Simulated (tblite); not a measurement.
**CH2F2OS (SMILES OC(F)(F)S): GFN2-xTB**

Aim: the energy change on altering one bond length of CH2F2OS at GFN2-xTB, from 2 runs. 

Program for the calculation: tblite 0.8.0.

32 further runs of the same task are left out: 32 set aside as unsound or not needed.

## (1) The system as given

CH2F2OS has 7 atoms, charge 0, and is taken as a singlet. SMILES: `OC(F)(F)S`. Geometry: relaxed at GFN2-xTB. This is one conformer, not always the lowest.

Bond lengths: O1–C2 1.325 Å, C2–F3 1.365 Å, C2–F4 1.365 Å, C2–S5 1.819 Å, O1–H6 0.969 Å, S5–H7 1.333 Å. Angles: O1–C2–F3 112.1°, O1–C2–F4 112.1°, O1–C2–S5 108.7°, F3–C2–F4 102.8°, F3–C2–S5 110.5°, F4–C2–S5 110.5°, C2–O1–H6 112.2°, C2–S5–H7 94.0°.

## (2) Energy and forces at GFN2-xTB

File calc.py:

```python
# GFN2-xTB energy and gradient with ASE
import json
import numpy as np
from ase import Atoms
from ase.units import Bohr
from tblite.ase import TBLite
from ase.units import Hartree
from ase.units import Debye

atoms = Atoms(["O", "C", "F", "F", "S", "H", "H"], positions=Bohr * np.array([
    [0.172003, -0.467008, 2.593101],
    [0.086172, -0.224707, 0.102026],
    [-1.380672, -2.038882, -0.998777],
    [2.390050, -0.613915, -0.990519],
    [-1.096589, 2.910311, -0.661971],
    [0.780532, -2.116229, 3.107125],
    [-0.951515, 2.550431, -3.150967],
]))
start = atoms.get_positions()

atoms.calc = TBLite(
    method="GFN2-xTB",
    charge=0,
    accuracy=0.1,
    spin_polarization=1.0,
    verbosity=0,
)
print(f"Energy: {atoms.get_potential_energy() / Hartree:.6f} Eh")
print(f"Dipole: {np.linalg.norm(atoms.get_dipole_moment()) / Debye:.4f} D")
print("Charges:", np.round(atoms.get_charges(), 4))
print("Forces (eV/angstrom):")
for a, F in zip(atoms, atoms.get_forces()):
    print(f"{a.symbol:<2} {F[0]:11.6f} {F[1]:11.6f} {F[2]:11.6f}")
json.dump(dict(energy=atoms.get_potential_energy(), forces=atoms.get_forces().tolist(), dipole=atoms.get_dipole_moment().tolist(), charges=atoms.get_charges().tolist(),
               symbols=atoms.get_chemical_symbols(), start=start.tolist(), final=atoms.positions.tolist()), open("results.json", "w"))
```

Started as:

```bash
python calc.py
```

Log:

```text
Energy: -19.937622 Eh
Dipole: 1.2626 D
Charges: [-0.3869  0.4887 -0.234  -0.2338 -0.179   0.35    0.195 ]
Forces (eV/angstrom):
O    -0.007363    0.010265   -0.007853
C    -0.004140    0.001441    0.017987
F    -0.005822   -0.003851   -0.002333
F     0.011272   -0.001100   -0.004484
S    -0.001096    0.003954    0.003159
H     0.006454   -0.009344   -0.000967
H     0.000696   -0.001364   -0.005508
```

Wall time 0.31 s (1 thread of Intel Xeon at 2.70GHz, shared host).

## (3) The distorted shape at the same level

File molecule.xyz:

```xyz
7
start geometry
O      0.403951    -1.076583     1.574346
C      0.358531    -0.948363     0.256126
F     -0.417689    -1.908383    -0.326394
F      1.577691    -1.154323    -0.322024
S     -0.580290     1.540070    -0.350300
H      0.725971    -1.949313     1.846356
H     -0.503520     1.349630    -1.667420
```

File run.py:

```python
import json
import numpy as np
from tblite.interface import Calculator
from tblite.interface import symbols_to_numbers

symbols = list(map(str, np.loadtxt("molecule.xyz", skiprows=2, usecols=0, dtype=str, ndmin=1)))
numbers = np.array(symbols_to_numbers(symbols))
positions = np.loadtxt("molecule.xyz", skiprows=2, usecols=(1, 2, 3), ndmin=2) / 0.52917721

xtb = Calculator("GFN2-xTB", numbers, positions, charge=0, uhf=0)
xtb.set("accuracy", 0.1)
xtb.add("spin-polarization", 1.0)
res = xtb.singlepoint()

print(f"Energy: {res.get('energy') * 2625.4996:.8f} kJ/mol")
eps = np.atleast_2d(res.get("orbital-energies")) * 27.211386
occ = np.atleast_2d(res.get("orbital-occupations"))
filled = occ.sum(axis=0) if eps.shape[0] == 1 else occ[0]
homo = np.nonzero(filled > 0.5)[0].max()
print(f"HOMO {eps[0, homo]:.4f} eV")
if homo + 1 < eps.shape[1]:
    print(f"LUMO {eps[0, homo + 1]:.4f} eV, gap {eps[0, homo + 1] - eps[0, homo]:.4f} eV")
mu = res.get("dipole") * 2.541746
print(f"Dipole moment: {np.linalg.norm(mu):.4f} D, components " + " ".join(f"{c:.4f}" for c in mu))
q = res.get("charges")
g = res.get("gradient")
print("atom     charge      dE/dx        dE/dy        dE/dz   (Eh/bohr)")
for i, s in enumerate(symbols):
    print(f"{s:<2}{i + 1:<3} {q[i]:9.4f} {g[i, 0]:12.7f} {g[i, 1]:12.7f} {g[i, 2]:12.7f}")
print(f"gradient norm {np.linalg.norm(g):.6f} Eh/bohr")
out = {k: np.asarray(res.get(k)).tolist() for k in ("energy", "gradient", "charges", "dipole", "orbital-energies", "orbital-occupations")}
out.update(symbols=symbols, positions=(positions * 0.529177210903).tolist())
json.dump(out, open("results.json", "w"))
```

Started as:

```bash
python run.py
```

Log:

```text
------------------------------------------------------------
  cycle        total energy    energy error   density error
------------------------------------------------------------
      1     -19.37565584472  -1.9432043E+01   2.0055074E-01
      2     -19.52553130894  -1.4987546E-01   2.6839968E-01
      3     -19.76181011468  -2.3627881E-01   1.4836378E-01
      4     -19.72125056935   4.0559545E-02   1.4271340E-01
      5     -19.83294648827  -1.1169592E-01   5.3671379E-02
      6     -19.77544497693   5.7501511E-02   9.6860030E-02
      7     -19.83149958030  -5.6054603E-02   5.9658726E-02
      8     -19.84651243945  -1.5012859E-02   2.2353234E-02
      9     -19.84944558457  -2.9331451E-03   4.9293552E-03
     10     -19.84953038733  -8.4802762E-05   3.3368864E-03
     11     -19.84961325726  -8.2869930E-05   2.0007509E-03
     12     -19.84963139554  -1.8138285E-05   1.6424915E-03
     13     -19.84963441912  -3.0235740E-06   1.4573085E-03
     14     -19.84963548649  -1.0673671E-06   9.0323869E-04
     15     -19.84963580307  -3.1658719E-07   3.4778586E-04
     16     -19.84963611465  -3.1157661E-07   1.1557795E-04
     17     -19.84963617975  -6.5103897E-08   3.3308328E-05
     18     -19.84963618955  -9.8009352E-09   1.2089093E-05
     19     -19.84963618959  -3.9769077E-11   1.1742332E-06
------------------------------------------------------------

 total:                                   0.014 sec
Energy: -52115.21187593 kJ/mol
HOMO -10.7653 eV
LUMO -10.3480 eV, gap 0.4172 eV
Dipole moment: 1.2130 D, components 0.4173 -1.1352 0.0933
atom     charge      dE/dx        dE/dy        dE/dz   (Eh/bohr)
O 1     -0.3617    0.0056145   -0.0150377    0.0137617
C 2      0.4108   -0.0004262    0.0013467   -0.0018536
F 3     -0.1878    0.0022934   -0.0180238    0.0004753
F 4     -0.1875    0.0101225   -0.0150584    0.0005416
S 5     -0.2067   -0.0166994    0.0442533   -0.0101995
H 6      0.3558   -0.0004378    0.0012792   -0.0018702
H 7      0.1772   -0.0004670    0.0012407   -0.0008552
gradient norm 0.058834 Eh/bohr
```

It took 0.27 s on 1 thread of Intel Xeon at 2.70GHz, shared host.

## (4) Summary of results

At GFN2-xTB:

```
                                                         quantity         value
                                        first shape: total energy  -19.93762 Eh
                                       first shape: dipole moment        1.26 D
                            first shape: largest force on an atom    0.019 eV/Å
                                    distorted shape: total energy  -19.84964 Eh
                                   distorted shape: dipole moment        1.21 D
                                     distorted shape: HOMO energy     -10.77 eV
                                     distorted shape: LUMO energy     -10.35 eV
                                   distorted shape: HOMO–LUMO gap       0.42 eV
                        distorted shape: largest force on an atom    2.488 eV/Å
energy change with the C2–S5 bond stretched from 1.819 to 2.728 Å      2.394 eV
```

In words: With the C2–S5 bond stretched from 1.819 to 2.728 Å the energy rises by 2.39 eV (231 kJ/mol).
